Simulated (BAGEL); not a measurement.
**C3H5F (SMILES FC1CC1): HF/3-21G (density fitting with qzvpp-jkfit)**

Aim: the vertical ionisation energy of C3H5F at HF/3-21G (density fitting with qzvpp-jkfit), from 2 runs. 

The calculation is run with BAGEL 1.2.2.

2 further runs of the same task are left out: 2 set aside as unsound or not needed.

## (1) The structure to begin with

The species is C3H5F (9 atoms), meant as a singlet with charge 0. SMILES: `FC1CC1`. The coordinates come from a PBE0-D4/def2-TZVP relaxation.

Bond lengths: F1–C2 1.365 Å, C2–C3 1.482 Å, C2–C4 1.482 Å, C3–C4 1.511 Å, C2–H5 1.084 Å, C3–H6 1.083 Å, C3–H7 1.083 Å, C4–H8 1.083 Å, C4–H9 1.083 Å. Some angles: F1–C2–C3 117.6°, F1–C2–C4 117.6°, C3–C2–C4 61.3°, C2–C3–C4 59.3°, C2–C4–C3 59.3°, F1–C2–H5 111.4°, C3–C2–H5 120.4°, C4–C2–H5 120.4°, C2–C3–H6 116.4°, C2–C3–H7 118.6°.

## (2) The energy at HF/3-21G (density fitting with qzvpp-jkfit)

job.json

```json
{ "bagel": [

{
  "title": "molecule",
  "basis": "3-21g",
  "df_basis": "qzvpp-jkfit",
  "angstrom": true,
  "geometry": [
    { "atom": "F", "xyz": [   -0.555700,   -0.460700,   -1.772400 ] },
    { "atom": "C", "xyz": [   -0.369400,    0.309400,   -0.660400 ] },
    { "atom": "C", "xyz": [    0.877200,    0.104900,    0.114500 ] },
    { "atom": "C", "xyz": [   -0.453900,   -0.359800,    0.659300 ] },
    { "atom": "H", "xyz": [   -0.773500,    1.305700,   -0.797600 ] },
    { "atom": "H", "xyz": [    1.548700,   -0.662700,   -0.248500 ] },
    { "atom": "H", "xyz": [    1.359700,    0.967300,    0.557000 ] },
    { "atom": "H", "xyz": [   -0.638700,   -1.426500,    0.646700 ] },
    { "atom": "H", "xyz": [   -0.905900,    0.176300,    1.484200 ] }
  ]
},
{ "title": "hf" },
{ "title": "print", "file": "orbitals.molden", "orbitals": true }

]}
```

Started as:

```sh
$ BAGEL_NUM_THREADS=1 BAGEL job.json > job.out
```

What it wrote:

```text
* using 1 threads per process

  ===============================================================
  ===============================================================

  *** Geometry ***

  { "atom" : "F", "xyz" : [     -1.050121,     -0.870597,     -3.349351 ] },
  { "atom" : "C", "xyz" : [     -0.698065,      0.584681,     -1.247975 ] },
  { "atom" : "C", "xyz" : [      1.657668,      0.198232,      0.216374 ] },
  { "atom" : "C", "xyz" : [     -0.857747,     -0.679923,      1.245896 ] },
  { "atom" : "H", "xyz" : [     -1.461703,      2.467415,     -1.507246 ] },
  { "atom" : "H", "xyz" : [      2.926619,     -1.252322,     -0.469597 ] },
  { "atom" : "H", "xyz" : [      2.569461,      1.827932,      1.052577 ] },
  { "atom" : "H", "xyz" : [     -1.206968,     -2.695694,      1.222086 ] },
  { "atom" : "H", "xyz" : [     -1.711903,      0.333159,      2.804732 ] },

  Number of auxiliary basis functions:      392

  Since a DF basis is specified, we compute 2- and 3-index integrals:
    o Being stored without compression. Storage requirement is 0.007 GB

  Number of basis functions:       46
  Number of electrons      :       32

    * METHOD: MOLECULE                             0.11

  *** RHF ***

  === Nuclear Repulsion ===
   122.6050423420

      * DIIS with orbital gradients will be used.

  === RHF iteration (3-21g) ===
      0       -214.62529067          0.02293491           0.02
      1       -214.69945377          0.01025341           0.02
      2       -214.71389641          0.00216957           0.02
      3       -214.71483201          0.00039861           0.02
      4       -214.71487235          0.00012164           0.02
      5       -214.71487740          0.00002087           0.02
      6       -214.71487755          0.00000683           0.02
      7       -214.71487756          0.00000184           0.02
      8       -214.71487756          0.00000020           0.02
      9       -214.71487756          0.00000007           0.02
     10       -214.71487756          0.00000003           0.02
     11       -214.71487756          0.00000001           0.02
    * SCF iteration converged.

    * Permanent dipole moment:
           (   -0.135040,    -0.391518,    -0.663697) a.u.

    * METHOD: HF                                   0.29

    * METHOD: PRINT                                0.01

  ===============================================================
```

Wall time 0.52 s (1 thread of Arm Neoverse V1, shared host).

## (3) The doublet cation, same level

hf.json

```json
{ "bagel": [

{
  "title": "molecule",
  "basis": "3-21g",
  "df_basis": "qzvpp-jkfit",
  "angstrom": "true",
  "geometry": [
    { "atom": "F", "xyz": [   -0.555700,   -0.460700,   -1.772400 ] },
    { "atom": "C", "xyz": [   -0.369400,    0.309400,   -0.660400 ] },
    { "atom": "C", "xyz": [    0.877200,    0.104900,    0.114500 ] },
    { "atom": "C", "xyz": [   -0.453900,   -0.359800,    0.659300 ] },
    { "atom": "H", "xyz": [   -0.773500,    1.305700,   -0.797600 ] },
    { "atom": "H", "xyz": [    1.548700,   -0.662700,   -0.248500 ] },
    { "atom": "H", "xyz": [    1.359700,    0.967300,    0.557000 ] },
    { "atom": "H", "xyz": [   -0.638700,   -1.426500,    0.646700 ] },
    { "atom": "H", "xyz": [   -0.905900,    0.176300,    1.484200 ] }
  ]
},
{ "title": "uhf", "charge": 1, "nopen": 1 },
{ "title": "print", "file": "orbitals.molden", "orbitals": "true" }

]}
```

Started as:

```sh
$ BAGEL_NUM_THREADS=1 BAGEL hf.json > hf.out
```

What it wrote:

```text
* using 1 threads per process

  ===============================================================
  ===============================================================

  *** Geometry ***

  { "atom" : "F", "xyz" : [     -1.050121,     -0.870597,     -3.349351 ] },
  { "atom" : "C", "xyz" : [     -0.698065,      0.584681,     -1.247975 ] },
  { "atom" : "C", "xyz" : [      1.657668,      0.198232,      0.216374 ] },
  { "atom" : "C", "xyz" : [     -0.857747,     -0.679923,      1.245896 ] },
  { "atom" : "H", "xyz" : [     -1.461703,      2.467415,     -1.507246 ] },
  { "atom" : "H", "xyz" : [      2.926619,     -1.252322,     -0.469597 ] },
  { "atom" : "H", "xyz" : [      2.569461,      1.827932,      1.052577 ] },
  { "atom" : "H", "xyz" : [     -1.206968,     -2.695694,      1.222086 ] },
  { "atom" : "H", "xyz" : [     -1.711903,      0.333159,      2.804732 ] },

  Number of auxiliary basis functions:      392

  Since a DF basis is specified, we compute 2- and 3-index integrals:
    o Being stored without compression. Storage requirement is 0.007 GB

  Number of basis functions:       46
  Number of electrons      :       32

    * METHOD: MOLECULE                             0.11

  *** Open-shell HF ***

  === Nuclear Repulsion ===
   122.6050423420

      * DIIS with orbital gradients will be used.

  === UHF iteration (3-21g) ===
      0       -214.20876958          0.04859200           0.03
      1       -214.29647317          0.03188268           0.04
      2       -214.31719407          0.02120845           0.04
      3       -214.33287523          0.00134889           0.03
      4       -214.33311310          0.00047890           0.03
      5       -214.33314664          0.00014343           0.03
      6       -214.33315691          0.00004448           0.03
      7       -214.33315850          0.00002013           0.03
      8       -214.33315895          0.00001197           0.03
      9       -214.33315904          0.00000693           0.03
     10       -214.33315907          0.00000504           0.03
     11       -214.33315909          0.00000317           0.03
     12       -214.33315910          0.00000253           0.03
     13       -214.33315910          0.00000228           0.03
     14       -214.33315911          0.00000222           0.04
     15       -214.33315911          0.00000222           0.03
     16       -214.33315911          0.00000221           0.04
     17       -214.33315911          0.00000221           0.04
     18       -214.33315911          0.00000221           0.04
     19       -214.33315910          0.00000220           0.04
     20       -214.33315892          0.00000205           0.03
     21       -214.33315873          0.00000184           0.03
     22       -214.33315863          0.00000156           0.04
     23       -214.33315824          0.00000893           0.04
     24       -214.33315823          0.00000806           0.04
     25       -214.33315823          0.00000624           0.04
     26       -214.33315824          0.00000076           0.04
     27       -214.33315823          0.00000169           0.04
     28       -214.33315822          0.00000033           0.03
     29       -214.33315822          0.00000025           0.03
     30       -214.33315822          0.00000022           0.04
     31       -214.33315822          0.00000019           0.04
     32       -214.33315822          0.00000018           0.04
     33       -214.33315822          0.00000018           0.03
     34       -214.33315822          0.00000017           0.04
     35       -214.33315821          0.00000013           0.04
     36       -214.33315821          0.00000011           0.03
     37       -214.33315821          0.00000008           0.03
     38       -214.33315821          0.00000007           0.04
     39       -214.33315821          0.00000005           0.03
     40       -214.33315821          0.00000002           0.04
     41       -214.33315821          0.00000002           0.04
     42       -214.33315821          0.00000001           0.04
    * SCF iteration converged.

    * S^2 (UHF) is 0.7565

    * Permanent dipole moment:
           (   -0.321316,    -0.613042,    -1.243364) a.u.

    * METHOD: UHF                                  1.57

    * METHOD: PRINT                                0.01

  ===============================================================
```

Wall time 1.8 s (1 thread of Arm Neoverse V1, shared host).

## (4) What came out

At HF/3-21G (density fitting with qzvpp-jkfit):

| quantity | value |
| --- | --- |
| singlet C3H5F: total energy | -214.71488 Eh |
| singlet C3H5F: dipole moment | 1.99 D |
| singlet C3H5F: HOMO energy | -11.60 eV |
| singlet C3H5F: LUMO energy | 6.90 eV |
| singlet C3H5F: HOMO–LUMO gap | 18.50 eV |
| doublet cation: total energy | -214.33316 Eh |
| doublet cation: ⟨S²⟩ | 0.756 |
| vertical ionisation energy (to the doublet cation) | 10.387 eV |

**Reading.** The vertical ionisation energy comes to 10.39 eV (240 kcal/mol). −ε(HOMO) before ionisation, 11.60 eV, is 1.21 eV above this ionisation energy.
